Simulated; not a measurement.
The Si1–Si2 bond of Si2H6 (SMILES [SiH3][SiH3]) is stretched (multiplicity 1, the rest rigid).
Geometry at rest (charge 0, multiplicity 1):
```xyz
8

Si    -1.16819     0.09529    -0.01499
Si     1.16819    -0.09529     0.01499
H     -1.74824    -0.84295    -1.00658
H     -1.56708     1.47655    -0.37970
H     -1.72749    -0.22224     1.32155
H      1.56708    -1.47655     0.37970
H      1.74824     0.84295     1.00658
H      1.72749     0.22224    -1.32155
```

Correlated levels freeze the cores.

Run with an electronic-structure code (Gaussian orbitals). Values without a source in brackets are computed.

FIC-MRCISD+Q on CASSCF(2,2)/cc-pV(T+d)Z, total energies (hartree):

```
R (Å)       CASSCF       MRCISD  weight c² of the reference
-----  -----------  -----------  --------------------------
2.344  -581.384986  -581.659607                     0.88404
4.103  -581.293421  -581.553548                     0.88568
7.502  -581.281263  -581.539667                     0.88646
```

Q: Add the Davidson correction (E_MRCISD − E_CASSCF)(1 − c²)/c² and give the energies above the first point at the three levels.

A: 
Corrections (hartree): -0.036023, -0.033577, -0.033098. Above the first point (kcal/mol):
- R = 4.103 Å: CASSCF 57.5, MRCISD 66.6, with the correction 68.1
- R = 7.502 Å: CASSCF 65.1, MRCISD 75.3, with the correction 77.1

The program is a code for electronic structure.
